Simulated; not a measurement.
bcc Na, treated with HSE06 (plane waves, PAW).

An unrelaxed, unreconstructed slab of the (100) face, with its atoms held at their bulk positions, has 6 atoms, two equal faces of 17.851 Å² each and an energy of -8918.8549 eV. A bulk cell of 2 atoms with the same orientation and in-plane k mesh has -2973.0974 eV. Energies are extrapolated to zero smearing.

Numerical settings: plane-wave cutoff 500 eV, 6×6×1 k mesh (along the axes of the cell as run), Fermi–Dirac smearing 0.1 eV, scalar-relativistic PAW data made under PBE.

Worked out: γ = (E_slab − N E_bulk per atom)/2A = [-8918.8549 − 6 × (-2973.0974/2)]/(2 × 17.851) = 0.0122 eV/Å². With 16.022 J/m² per eV/Å² this is 0.20 J/m², or 0.22 eV per surface cell and face.

Note: exact exchange on metals is sensitive to the k mesh and can open a false gap; the run warned that the count of filled bands differs between k points; the run warned that its SCF threshold was loose for the stress; the run warned of electron density left in the vacuum; the run warned that its exchange threshold was loose for the stress.

The program is an electronic-structure code.
